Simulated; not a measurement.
Born–Oppenheimer molecular dynamics of ClH$_{4}$NSi (7 atoms, charge 0, multiplicity 1). It starts at the highest image of a converged band. Of that band: Neighbouring images differ by up to 1.7 eV, so the band resolves the path poorly. A vibrational analysis at the climbing image gives one clearly imaginary mode, 1510i cm⁻¹: a first-order saddle point.

These are results of RKS PBE0-D4/cc-pVDZ, not measurements.

```json
{"ensemble": "NVE (velocity Verlet)", "time step": "0.5 fs", "steps asked": "200", "starting velocities drawn for": "100 K", "seed": "9210"}
```

First frame:

```xyz
7
Properties=species:S:1:pos:R:3
Si -0.136 0.140 0.356
H 0.936 -0.133 1.557
N 1.734 -0.050 0.415
H 2.326 -0.674 -0.144
H 2.246 0.794 0.669
Cl -0.654 1.624 -1.066
H -0.466 -1.155 -0.340
```

Question: What does the run give?

Answer: The run went to its last step.

```yaml
steps_done: 200
time_covered: 100 fs
mean_temperature_over_the_second_half: 927 K
spread_of_the_potential_energy_over_the_second_half: 18.6 meV per atom
mean_potential_energy_of_the_second_half_above_the_start: -76.6 meV per atom
```

The conserved energy stayed within 1.1 meV per atom of its start (net change -0.18 meV per atom), so the integration is sound. The kinetic energy rose, since the run started high on the potential surface and went downhill. It ends in pieces (ClHSi + H3N), so much of that is their flight and rotation, not heat. A run of 0.1 ps of so small a system gives no equilibrium averages. The orbitals stay closed-shell, which can raise the energy where a bond breaks towards radicals; this wasn't checked here.

Question: What happens to the structure?

Answer: Between its relaxed ends the band would form H2–N3 and break Si1–H2. These pairs go: H2–N3 1.40 → 0.94 Å, Si1–H2 1.63 → 3.33 Å. In the last frame they stand as after the step (other bonds may differ from the relaxed reactants and products). Also parted: Si1–N3 1.88 → 2.88 Å. It ends as ClHSi + H3N. Pairs count as bonded within 1.25 times the sum of covalent radii (0.12 Å more for H–H). Another seed would give other details.

Question: How do temperature and energy run in time?

Answer: 
```csv
time (fs),T (K),potential energy less start (eV),conserved less start (meV/atom)
0.0,100,0.000,0.00
3.0,77,0.015,0.03
6.0,124,-0.015,0.07
9.0,514,-0.267,0.08
12.0,1019,-0.594,0.00
15.0,1726,-1.056,-0.70
18.0,1321,-0.787,0.22
21.0,2226,-1.381,-1.01
24.0,2075,-1.281,-0.70
27.0,1507,-0.908,0.19
30.0,1782,-1.091,-0.53
33.0,1547,-0.934,0.15
36.0,1259,-0.749,0.04
39.0,1207,-0.716,-0.16
42.0,1104,-0.644,0.72
45.0,1509,-0.913,-0.34
48.0,997,-0.579,0.09
51.0,901,-0.517,0.09
54.0,1329,-0.799,-0.68
57.0,738,-0.411,0.19
60.0,1156,-0.688,-0.85
63.0,1307,-0.786,-0.86
66.0,846,-0.482,0.10
69.0,1154,-0.687,-0.85
72.0,1035,-0.608,-0.50
75.0,1022,-0.597,-0.21
78.0,950,-0.552,-0.38
81.0,579,-0.308,0.18
84.0,908,-0.526,-0.53
87.0,587,-0.314,0.08
90.0,675,-0.372,-0.12
93.0,963,-0.562,-0.58
96.0,674,-0.370,0.19
99.0,1095,-0.648,-0.71
```

Run time: 7.8 min on 1 thread of Arm Neoverse V1, with other jobs on the host, peak memory 0.13 GiB.
